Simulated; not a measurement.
Program: an electronic-structure code.

Input:

```yaml
crystal:
  periodic: [false, false, false]
  atoms:
    - { symbol: H, position_ang: [0.233929, -0.270935, 1.725008] }
    - { symbol: C, position_ang: [1.0894, -0.73265, 1.203285] }
    - { symbol: C, position_ang: [1.491836, -0.30235, -0.00216] }
    - { symbol: C, position_ang: [-2.012582, 0.68693, -0.988968] }
    - { symbol: F, position_ang: [-1.072953, 1.618134, -1.21994] }
    - { symbol: H, position_ang: [1.596181, -1.560598, 1.726502] }
    - { symbol: H, position_ang: [2.349329, -0.761877, -0.521924] }
    - { symbol: H, position_ang: [0.978691, 0.523319, -0.521511] }
    - { symbol: H, position_ang: [-1.634845, -0.28181, -0.625281] }
    - { symbol: H, position_ang: [-3.018986, 1.081839, -0.775111] }
magnetization:
  spin_polarized: true
  initial_magnetization: 1
basis:
  gaussian: { orbitals: def2-SVP }
hamiltonian:
  xc: pbe
neb:
  order_check: false
  images: 7
  f_tol: 0.05
  max_iterations: 8
  final_atoms:
    - { symbol: H, position_ang: [-1.18549285, -0.04580699, 0.37595464] }
    - { symbol: C, position_ang: [1.30380701, -0.85802221, 1.10785786] }
    - { symbol: C, position_ang: [1.7660568, -0.27156129, 0.02044226] }
    - { symbol: C, position_ang: [-1.77269933, 0.50163004, -0.39460052] }
    - { symbol: F, position_ang: [-0.91486639, 1.02011082, -1.35238415] }
    - { symbol: H, position_ang: [1.68042126, -1.45013992, 1.95327978] }
    - { symbol: H, position_ang: [2.84510855, -0.30673757, -0.24975669] }
    - { symbol: H, position_ang: [1.1052473, 0.27992133, -0.67623102] }
    - { symbol: H, position_ang: [-2.4913566, -0.19781745, -0.8747761] }
    - { symbol: H, position_ang: [-2.33622575, 1.32842525, 0.09011394] }
  initial_path:
    images:
      - { positions_ang: [[0.233929, -0.270935, 1.725008], [1.0894, -0.73265, 1.203285], [1.491836, -0.30235, -0.00216], [-2.012582, 0.68693, -0.988968], [-1.072953, 1.618134, -1.21994], [1.596181, -1.560598, 1.726502], [2.349329, -0.761877, -0.521924], [0.978691, 0.523319, -0.521511], [-1.634845, -0.28181, -0.625281], [-3.018986, 1.081839, -0.775111]] }
      - { positions_ang: [[0.05524502, -0.21974524, 1.3481316], [1.00308052, -0.67776856, 1.08036602], [1.56927517, -0.32050166, -0.01103454], [-1.92213887, 0.63044011, -0.82467744], [-1.12683797, 1.62310244, -1.13972503], [1.3651733, -1.4035583, 1.719449], [2.45912848, -0.74448349, -0.32173589], [1.17365535, 0.41033002, -0.64569968], [-1.72430885, -0.2686204, -0.7431858], [-2.85227215, 0.97080709, -0.46198823]] }
      - { positions_ang: [[-0.12343895, -0.16855548, 0.9712552], [0.91676103, -0.62288712, 0.95744704], [1.64671434, -0.33865333, -0.01990908], [-1.83169574, 0.57395022, -0.66038689], [-1.18072295, 1.62807088, -1.05951006], [1.1341656, -1.2465186, 1.712396], [2.56892796, -0.72708998, -0.12154779], [1.36861971, 0.29734103, -0.76988837], [-1.8137727, -0.25543081, -0.86109061], [-2.6855583, 0.85977519, -0.14886545]] }
      - { positions_ang: [[-0.30212293, -0.11736573, 0.5943788], [0.83044155, -0.56800568, 0.83452805], [1.7241535, -0.35680499, -0.02878362], [-1.7412526, 0.51746033, -0.49609633], [-1.23460792, 1.63303932, -0.97929508], [0.9031579, -1.08947891, 1.705343], [2.67872743, -0.70969646, 0.07864032], [1.56358406, 0.18435205, -0.89407705], [-1.90323654, -0.24224121, -0.97899541], [-2.51884445, 0.74874328, 0.16425732]] }
      - { positions_ang: [[-0.48080691, -0.06617597, 0.2175024], [0.74412207, -0.51312423, 0.71160907], [1.80159267, -0.37495666, -0.03765816], [-1.65080947, 0.46097044, -0.33180578], [-1.2884929, 1.63800775, -0.89908011], [0.67215021, -0.93243921, 1.69829], [2.78852691, -0.69230295, 0.27882842], [1.75854841, 0.07136306, -1.01826574], [-1.99270039, -0.22905162, -1.09690021], [-2.3521306, 0.63771137, 0.4773801]] }
      - { positions_ang: [[-0.65697839, -0.06108372, 0.25711546], [0.8840433, -0.59934873, 0.81067127], [1.7927087, -0.34910782, -0.02313305], [-1.68128194, 0.47113534, -0.34750446], [-1.19508627, 1.48353352, -1.01240612], [0.92421797, -1.06186439, 1.76203745], [2.80267232, -0.59591161, 0.14668214], [1.59522313, 0.12350263, -0.93275706], [-2.11736444, -0.22124308, -1.04136918], [-2.34815439, 0.81038984, 0.38056356]] }
      - { positions_ang: [[-0.83314988, -0.05599148, 0.29672852], [1.02396454, -0.68557322, 0.90973347], [1.78382473, -0.32325897, -0.00860795], [-1.7117544, 0.48130024, -0.36320315], [-1.10167964, 1.32905929, -1.12573213], [1.17628573, -1.19128957, 1.82578489], [2.81681773, -0.49952026, 0.01453586], [1.43189785, 0.1756422, -0.84724838], [-2.24202849, -0.21343454, -0.98583816], [-2.34417818, 0.98306831, 0.28374702]] }
      - { positions_ang: [[-1.00932137, -0.05089924, 0.33634158], [1.16388578, -0.77179772, 1.00879567], [1.77494077, -0.29741013, 0.00591716], [-1.74222686, 0.49146514, -0.37890183], [-1.00827302, 1.17458505, -1.23905814], [1.4283535, -1.32071474, 1.88953234], [2.83096314, -0.40312892, -0.11761042], [1.26857258, 0.22778177, -0.7617397], [-2.36669255, -0.205626, -0.93030713], [-2.34020197, 1.15574678, 0.18693048]] }
      - { positions_ang: [[-1.18549285, -0.04580699, 0.37595464], [1.30380701, -0.85802221, 1.10785786], [1.7660568, -0.27156129, 0.02044226], [-1.77269933, 0.50163004, -0.39460052], [-0.91486639, 1.02011082, -1.35238415], [1.68042126, -1.45013992, 1.95327978], [2.84510855, -0.30673757, -0.24975669], [1.1052473, 0.27992133, -0.67623102], [-2.4913566, -0.19781745, -0.8747761], [-2.33622575, 1.32842525, 0.09011394]] }
  n_images: 5
```

Launched with:

```bash
$ dft run input.yaml --threads 2 --pin off --max-ram 3072MiB --backend cpu --events-out ev --progress --plain --runs-dir out
```

Problem. What does the program answer?

Solution. The input was rejected before any iteration.

```
Error: YAML parse error: error: line 48 column 3: unknown field `n_images`, expected one of images, spring, climbing, order_check, relax_end_points, f_tol, exx_force_gate, max_iterations, max_displacement, density_extrapolation, optimiser, initial_path, freeze_fraction, magnetization_jump, magnetization_bend, levels_near_fermi, parallel_images, constraints, final_atoms
  --> <input>:48:3
   |
46 |       - { positions_ang: [[-1.00932137, -0.05089924, 0.33634158], […
47 |       - { positions_ang: [[-1.18549285, -0.04580699, 0.37595464], […
48 |   n_images: 5
   |   ^ unknown field `n_images`, expected one of images, spring, climbing, order_check, relax_end_points, f_tol, exx_force_gate, max_iterations, max_displacement, density_extrapolation, optimiser, initial_path, freeze_fraction, magnetization_jump, magnetization_bend, levels_near_fermi, parallel_images, constraints, final_atoms
```

Cost: the PBE/def2-SVP path search behind this (10 atoms in its input) lasted 0.02 s of wall time on 2 threads of Arm Neoverse V1. The host was shared, so the time is rough. The program was a development build.
